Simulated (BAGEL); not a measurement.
# SiPH4Cl+ (SMILES [PH2+][SiH2]Cl) at ROHF/6-31G(d) (density fitting with qzvpp-jkfit, spherical functions)

Aim: the energy change on altering one bond length of SiPH4Cl+ at ROHF/6-31G* (density fitting with qzvpp-jkfit, spherical functions), from 2 runs. 

The results are computed with BAGEL 1.2.2.

3 further runs of the same task are left out: 3 set aside as unsound or not needed. Runs told in other sessions of the task aren't counted.

## (1) The molecule

The species is SiPH4Cl+ (7 atoms), meant as a doublet with charge +1. As SMILES, `[PH2+][SiH2]Cl`. Geometry: relaxed at GFN2-xTB. This is one conformer, not always the lowest.

Bond lengths: P1–Si2 2.422 Å, Si2–Cl3 1.961 Å, P1–H4 1.391 Å, P1–H5 1.391 Å, Si2–H6 1.456 Å, Si2–H7 1.462 Å. Angles: P1–Si2–Cl3 108.0°, P1–Si2–H6 97.3°, P1–Si2–H7 95.4°, Cl3–Si2–H6 118.5°, Cl3–Si2–H7 116.6°, Si2–P1–H4 116.9°, Si2–P1–H5 113.0°, H6–Si2–H7 115.5°, H4–P1–H5 97.6°.

## (2) The energy at ROHF/6-31G(d) (density fitting with qzvpp-jkfit, spherical functions)

The input, calc.json:

```json
{ "bagel": [

{
  "title": "molecule",
  "basis": "6-31gs.json",
  "df_basis": "qzvpp-jkfit",
  "angstrom": "true",
  "geometry": [
    { "atom": "P", "xyz": [   -1.298530,    0.216930,   -0.350690 ] },
    { "atom": "Si", "xyz": [    0.906470,   -0.130240,    0.590350 ] },
    { "atom": "Cl", "xyz": [    0.948810,   -1.918810,    1.392180 ] },
    { "atom": "H", "xyz": [   -1.688430,   -0.641210,   -1.373930 ] },
    { "atom": "H", "xyz": [   -1.405610,    1.409140,   -1.058760 ] },
    { "atom": "H", "xyz": [    0.913740,    1.027050,    1.473130 ] },
    { "atom": "H", "xyz": [    1.623550,    0.037150,   -0.672280 ] }
  ]
},
{
  "title": "rohf",
  "charge": 1,
  "nopen": 1
},
{
  "title": "print",
  "file": "orbitals.molden",
  "orbitals": "true"
}

]}
```

The basis set 6-31G* is read from a file made from the Basis Set Exchange's data (not shown).

Command:

```bash
$ BAGEL_NUM_THREADS=1 BAGEL calc.json > calc.out
```

The program printed:

```text
* using 1 threads per process

  ===============================================================
  ===============================================================

  *** Geometry ***

  { "atom" : "P", "xyz" : [     -2.453866,      0.409938,     -0.662708 ] },
  { "atom" : "Si", "xyz" : [      1.712980,     -0.246118,      1.115600 ] },
  { "atom" : "Cl", "xyz" : [      1.792991,     -3.626025,      2.630839 ] },
  { "atom" : "H", "xyz" : [     -3.190670,     -1.211711,     -2.596351 ] },
  { "atom" : "H", "xyz" : [     -2.656218,      2.662889,     -2.000766 ] },
  { "atom" : "H", "xyz" : [      1.726718,      1.940843,      2.783812 ] },
  { "atom" : "H", "xyz" : [      3.068065,      0.070203,     -1.270425 ] },

  Number of auxiliary basis functions:      456

  Since a DF basis is specified, we compute 2- and 3-index integrals:
    o Being stored without compression. Storage requirement is 0.014 GB

  Number of basis functions:       62
  Number of electrons      :       50

    * METHOD: MOLECULE                             0.17

  *** Open-shell HF ***

  === Nuclear Repulsion ===
   190.8391932356

      * DIIS with orbital gradients will be used.

  === ROHF iteration (6-31gs.json) ===
      0      -1091.08508025          0.02375415           0.09
      1      -1091.16820872          0.00915343           0.08
      2      -1091.17904429          0.00362082           0.09
      3      -1091.18110428          0.00118234           0.09
      4      -1091.18171349          0.00048891           0.09
      5      -1091.18193743          0.00019392           0.09
      6      -1091.18201499          0.00006066           0.09
      7      -1091.18204386          0.00002280           0.09
      8      -1091.18204951          0.00000618           0.09
      9      -1091.18205069          0.00000173           0.09
     10      -1091.18205116          0.00000067           0.09
     11      -1091.18205111          0.00000020           0.09
     12      -1091.18205112          0.00000008           0.09
     13      -1091.18205111          0.00000003           0.09
     14      -1091.18205111          0.00000002           0.09
     15      -1091.18205111          0.00000001           0.09
    * SCF iteration converged.

    * S^2 (ROHF) is 0.7500

    * Permanent dipole moment:
           (    0.989357,    -1.415447,     1.096558) a.u.

    * METHOD: ROHF                                 1.57

    * METHOD: PRINT                                0.01

  ===============================================================
```

Run time: 1.9 s. Hardware: 1 thread of Arm Neoverse V2, shared host.

## (3) The distorted shape, same level

The input, input.json:

```json
{ "bagel" : [

{
  "title" : "molecule",
  "basis" : "6-31gs.json",
  "df_basis" : "qzvpp-jkfit",
  "angstrom" : true,
  "geometry" : [
    { "atom" : "P", "xyz" : [      -3.062574,       0.494673,      -1.103541 ] },
    { "atom" : "Si", "xyz" : [       0.906470,      -0.130240,       0.590350 ] },
    { "atom" : "Cl", "xyz" : [       0.948810,      -1.918810,       1.392180 ] },
    { "atom" : "H", "xyz" : [      -3.452474,      -0.363467,      -2.126781 ] },
    { "atom" : "H", "xyz" : [      -3.169654,       1.686883,      -1.811611 ] },
    { "atom" : "H", "xyz" : [       0.913740,       1.027050,       1.473130 ] },
    { "atom" : "H", "xyz" : [       1.623550,       0.037150,      -0.672280 ] }
  ]
},

{ "title" : "rohf", "charge" : 1, "nopen" : 1 },

{ "title" : "print", "file" : "orbitals.molden", "orbitals" : true }

]}
```

The basis set 6-31G* is read from a file made from the Basis Set Exchange's data (not shown).

Command:

```bash
$ BAGEL_NUM_THREADS=1 BAGEL input.json > input.out
```

The program printed:

```text
* using 1 threads per process

  ===============================================================
  ===============================================================

  *** Geometry ***

  { "atom" : "P", "xyz" : [     -5.787426,      0.934796,     -2.085390 ] },
  { "atom" : "Si", "xyz" : [      1.712980,     -0.246118,      1.115600 ] },
  { "atom" : "Cl", "xyz" : [      1.792991,     -3.626025,      2.630839 ] },
  { "atom" : "H", "xyz" : [     -6.524230,     -0.686853,     -4.019034 ] },
  { "atom" : "H", "xyz" : [     -5.989778,      3.187747,     -3.423449 ] },
  { "atom" : "H", "xyz" : [      1.726718,      1.940843,      2.783812 ] },
  { "atom" : "H", "xyz" : [      3.068065,      0.070203,     -1.270425 ] },

  Number of auxiliary basis functions:      456

  Since a DF basis is specified, we compute 2- and 3-index integrals:
    o Being stored without compression. Storage requirement is 0.014 GB

  Number of basis functions:       62
  Number of electrons      :       50

    * METHOD: MOLECULE                             0.16

  *** Open-shell HF ***

  === Nuclear Repulsion ===
   152.9259134387

      * DIIS with orbital gradients will be used.

  === ROHF iteration (6-31gs.json) ===
      0      -1091.03334856          0.02371255           0.10
      1      -1091.11292636          0.00896500           0.09
      2      -1091.12188274          0.00354023           0.09
      3      -1091.12354769          0.00074922           0.09
      4      -1091.12378235          0.00029430           0.09
      5      -1091.12385729          0.00021659           0.09
      6      -1091.12392329          0.00010111           0.09
      7      -1091.12395082          0.00004444           0.09
      8      -1091.12396119          0.00001582           0.09
      9      -1091.12396501          0.00000631           0.09
     10      -1091.12396656          0.00000264           0.09
     11      -1091.12396655          0.00000093           0.09
     12      -1091.12396666          0.00000038           0.09
     13      -1091.12396665          0.00000013           0.09
     14      -1091.12396666          0.00000008           0.09
     15      -1091.12396667          0.00000005           0.09
     16      -1091.12396667          0.00000003           0.09
     17      -1091.12396667          0.00000001           0.09
     18      -1091.12396667          0.00000001           0.09
    * SCF iteration converged.

    * S^2 (ROHF) is 0.7500

    * Permanent dipole moment:
           (   -1.618791,    -0.846919,     0.000474) a.u.

    * METHOD: ROHF                                 1.86

    * METHOD: PRINT                                0.01

  ===============================================================
```

Run time: 2.2 s. Hardware: 1 thread of Arm Neoverse V2, shared host.

## (4) Outcome

At ROHF/6-31G* (density fitting with qzvpp-jkfit, spherical functions):

| quantity | value |
| --- | --- |
| first shape: total energy | -1091.18205 Eh |
| first shape: ⟨S²⟩ | 0.750 |
| distorted shape: total energy | -1091.12397 Eh |
| distorted shape: ⟨S²⟩ | 0.750 |
| energy change with the P1–Si2 bond stretched from 2.422 to 4.360 Å | 1.581 eV |

In words: With the P1–Si2 bond stretched from 2.422 to 4.360 Å the energy rises by 1.58 eV (153 kJ/mol). The first shape isn't relaxed at this level, so the change isn't measured from a minimum.
